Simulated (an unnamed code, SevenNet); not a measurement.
PtS (P4₂/mmc, No. 131): properties by level of theory

```tsv
level (code)	lattice parameter a (Å)	c axis length (Å)
SevenNet-0	3.543	6.102
SevenNet-l3i5	3.536	6.119
r²SCAN-D4 (unnamed code)	3.479	6.108
HSE06 (unnamed code)	3.508	6.057
```

The unnamed code's density-functional and Hartree–Fock values are scalar-relativistic unless marked +SOC, with PAW data made under PBE.

The unnamed code is a program for electronic structure.
